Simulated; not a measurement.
## Nudged elastic band run: BClH4O

The input (input.yaml):

```yaml
crystal:
  periodic: [false, false, false]
  atoms:
    - { symbol: B, position_ang: [0.016472, -0.084563, 0.128801] }
    - { symbol: Cl, position_ang: [-0.386331, 0.526342, 1.831654] }
    - { symbol: H, position_ang: [1.153581, 0.138419, -0.20896] }
    - { symbol: H, position_ang: [-0.871666, 0.086736, -0.671221] }
    - { symbol: O, position_ang: [0.010926, -1.74714, 0.320016] }
    - { symbol: H, position_ang: [-0.877925, -2.001217, 0.624808] }
    - { symbol: H, position_ang: [0.604441, -1.948177, 1.065602] }
basis:
  gaussian: { orbitals: def2-SVP }
hamiltonian:
  xc: b3lyp
  dispersion: d4
neb:
  order_check: false
  images: 5
  f_tol: 0.05
  max_iterations: 60
  final_atoms:
    - { symbol: B, position_ang: [-0.10196162, -0.37099637, -0.61437833] }
    - { symbol: Cl, position_ang: [0.77711796, -0.46523621, 3.20459114] }
    - { symbol: H, position_ang: [0.55017951, 0.58459018, -0.28467546] }
    - { symbol: H, position_ang: [-0.49054057, -0.55119747, -1.74568177] }
    - { symbol: O, position_ang: [-0.39853746, -1.27103866, 0.35549134] }
    - { symbol: H, position_ang: [-0.92353069, -2.02815266, 0.0617588] }
    - { symbol: H, position_ang: [0.23677087, -0.92756881, 2.11359428] }
  initial_path:
    images:
      - { positions_ang: [[0.016472, -0.084563, 0.128801], [-0.386331, 0.526342, 1.831654], [1.153581, 0.138419, -0.20896], [-0.871666, 0.086736, -0.671221], [0.010926, -1.74714, 0.320016], [-0.877925, -2.001217, 0.624808], [0.604441, -1.948177, 1.065602]] }
      - { positions_ang: [[0.0264751, -0.06190457, 0.07967613], [-0.26269745, 0.36729345, 1.95096245], [1.13307989, 0.0647888, -0.33357078], [-0.90303667, 0.06244866, -0.6619341], [0.01582594, -1.70562282, 0.40278992], [-0.76214829, -2.06717298, 0.40093927], [0.40199948, -1.68943054, 1.25183711]] }
      - { positions_ang: [[0.03647821, -0.03924614, 0.03055127], [-0.13906391, 0.20824489, 2.07027089], [1.11257879, -0.0088414, -0.45818156], [-0.93440734, 0.03816133, -0.65264719], [0.02072587, -1.66410565, 0.48556384], [-0.64637158, -2.13312895, 0.17707053], [0.19955795, -1.43068408, 1.43807222]] }
      - { positions_ang: [[0.04648131, -0.01658771, -0.0185736], [-0.01543036, 0.04919634, 2.18957934], [1.09207768, -0.0824716, -0.58279234], [-0.96577801, 0.01387399, -0.64336029], [0.02562581, -1.62258847, 0.56833776], [-0.53059486, -2.19908493, -0.0467982], [-0.00288357, -1.17193761, 1.62430732]] }
      - { positions_ang: [[-0.00299967, -0.13472393, -0.21717518], [0.24875241, -0.12228118, 2.52791661], [0.91144496, 0.13988232, -0.48342005], [-0.80736553, -0.17448316, -1.01080078], [-0.11576195, -1.5054052, 0.49738895], [-0.66157347, -2.14210751, -0.01061253], [0.07700124, -1.09048135, 1.78740298]] }
      - { positions_ang: [[-0.05248064, -0.25286015, -0.41577675], [0.51293519, -0.2937587, 2.86625387], [0.73081223, 0.36223625, -0.38404775], [-0.64895305, -0.36284031, -1.37824128], [-0.2571497, -1.38822193, 0.42644015], [-0.79255208, -2.08513008, 0.02557313], [0.15688606, -1.00902508, 1.95049863]] }
      - { positions_ang: [[-0.10196162, -0.37099637, -0.61437833], [0.77711796, -0.46523621, 3.20459114], [0.55017951, 0.58459018, -0.28467546], [-0.49054057, -0.55119747, -1.74568177], [-0.39853746, -1.27103866, 0.35549134], [-0.92353069, -2.02815266, 0.0617588], [0.23677087, -0.92756881, 2.11359428]] }
```

Run as:

```bash
$ dft run input.yaml --threads 1 --pin off --max-ram 2048MiB --backend cpu --events-out ev --progress --plain --runs-dir out
```

Output, in part (warnings, iteration lines, the closing report on the highest movable image, with atoms numbered from 0):

```
NEB end point (image 0): max|allowed force component| = 3.442e-3 eV/Å (the criterion of neb.relax_end_points is 1.000e-2)
NEB end point (image 6): max|allowed force component| = 2.251e-2 eV/Å (the criterion of neb.relax_end_points is 1.000e-2)
NEB iter   1: max|band force component| = 8.160e0 eV/Å  barrier→ = 2.7465 eV  barrier← = 2.8910 eV  Δτ_max = 0.1980 Å  (167 SCF iters)
NEB iter   2: max|band force component| = 3.702e0 eV/Å  barrier→ = 1.4273 eV  barrier← = 1.5719 eV  Δτ_max = 0.1968 Å  (138 SCF iters)
NEB iter   3: max|band force component| = 1.930e0 eV/Å  barrier→ = 0.9964 eV  barrier← = 1.1410 eV  Δτ_max = 0.1832 Å  (152 SCF iters)
NEB iter   4: max|band force component| = 1.711e0 eV/Å  barrier→ = 0.7499 eV  barrier← = 0.8945 eV  Δτ_max = 0.0721 Å  (141 SCF iters)
NEB iter   5: max|band force component| = 1.154e0 eV/Å  barrier→ = 0.6331 eV  barrier← = 0.7777 eV  Δτ_max = 0.1744 Å  (141 SCF iters)
NEB iter   6: max|band force component| = 1.357e0 eV/Å  barrier→ = 0.6951 eV  barrier← = 0.8396 eV  Δτ_max = 0.0813 Å  (145 SCF iters)
NEB iter   7: max|band force component| = 8.003e-1 eV/Å  barrier→ = 0.6851 eV  barrier← = 0.8296 eV  Δτ_max = 0.0938 Å  (144 SCF iters)
NEB iter   8: max|band force component| = 5.620e-1 eV/Å  barrier→ = 0.6963 eV  barrier← = 0.8409 eV  CI = image 2  Δτ_max = 0.0946 Å  (141 SCF iters)
NEB iter   9: max|band force component| = 4.769e-1 eV/Å  barrier→ = 0.7358 eV  barrier← = 0.8803 eV  CI = image 2  Δτ_max = 0.0418 Å  (143 SCF iters)
NEB iter  10: max|band force component| = 2.079e-1 eV/Å  barrier→ = 0.7106 eV  barrier← = 0.8551 eV  CI = image 2  Δτ_max = 0.0930 Å  (146 SCF iters)
NEB iter  11: max|band force component| = 5.628e-1 eV/Å  barrier→ = 0.7017 eV  barrier← = 0.8463 eV  CI = image 2  Δτ_max = 0.0468 Å  (142 SCF iters)
NEB iter  12: max|band force component| = 1.228e-1 eV/Å  barrier→ = 0.7014 eV  barrier← = 0.8460 eV  CI = image 2  Δτ_max = 0.0748 Å  (135 SCF iters)
NEB iter  13: max|band force component| = 4.953e-2 eV/Å  barrier→ = 0.7012 eV  barrier← = 0.8458 eV  CI = image 2  Δτ_max = 0.0000 Å  (252 SCF iters)
Total energy: -15306.04299245 eV, -562.4867051641 hartree
Atom 0 at     0.071381    -0.308842    -0.091165 Å, force    -0.010752     0.007556     0.007738 eV/Å
Atom 1 at    -0.074558     0.197290     2.097621 Å, force    -0.003458    -0.005190    -0.005124 eV/Å
Atom 2 at     1.137159     0.150028    -0.382887 Å, force     0.004789    -0.000849     0.000978 eV/Å
Atom 3 at    -0.964402     0.046766    -0.586119 Å, force     0.000879     0.001346    -0.002891 eV/Å
Atom 4 at     0.124115    -1.730986     0.349182 Å, force     0.004954    -0.013579     0.003910 eV/Å
Atom 5 at    -0.719538    -2.182810     0.197916 Å, force    -0.002187     0.006445     0.004531 eV/Å
Atom 6 at     0.075341    -1.201046     1.506152 Å, force     0.005775     0.004271    -0.009142 eV/Å
Dipole moment:    -0.274716    -0.496343    -0.140636 e Å
```

The run converged. A vibrational analysis at the climbing image gives one clearly imaginary mode, 1067i cm⁻¹: a first-order saddle point. The orbitals stay closed-shell, which can raise the energy where a bond breaks towards radicals; this wasn't checked here.

Final band (atoms are numbered from 1 in the order of the input):

```json
{"image": "0", "path coordinate (Å)": "0.00", "energy (kJ/mol)": "0.0", "B1–Cl2 (Å)": "1.85", "O5–H7 (Å)": "0.97", "Cl2–H7 (Å)": "2.77"}
{"image": "1", "path coordinate (Å)": "0.78", "energy (kJ/mol)": "1.7", "B1–Cl2 (Å)": "1.87", "O5–H7 (Å)": "0.98", "Cl2–H7 (Å)": "2.36"}
{"image": "2", "path coordinate (Å)": "1.57", "energy (kJ/mol)": "67.7", "B1–Cl2 (Å)": "2.25", "O5–H7 (Å)": "1.27", "Cl2–H7 (Å)": "1.53"}
{"image": "3", "path coordinate (Å)": "2.33", "energy (kJ/mol)": "-0.6", "B1–Cl2 (Å)": "2.96", "O5–H7 (Å)": "1.95", "Cl2–H7 (Å)": "1.30"}
{"image": "4", "path coordinate (Å)": "3.10", "energy (kJ/mol)": "-9.8", "B1–Cl2 (Å)": "3.54", "O5–H7 (Å)": "2.03", "Cl2–H7 (Å)": "1.30"}
{"image": "5", "path coordinate (Å)": "3.87", "energy (kJ/mol)": "-12.5", "B1–Cl2 (Å)": "3.82", "O5–H7 (Å)": "1.93", "Cl2–H7 (Å)": "1.30"}
{"image": "6", "path coordinate (Å)": "4.64", "energy (kJ/mol)": "-13.9", "B1–Cl2 (Å)": "3.92", "O5–H7 (Å)": "1.90", "Cl2–H7 (Å)": "1.30"}
```

The run took 63 s on 1 thread of Intel(R) Xeon(R) 6975P-C (Granite Rapids) (shared host), peak memory 0.13 GiB.
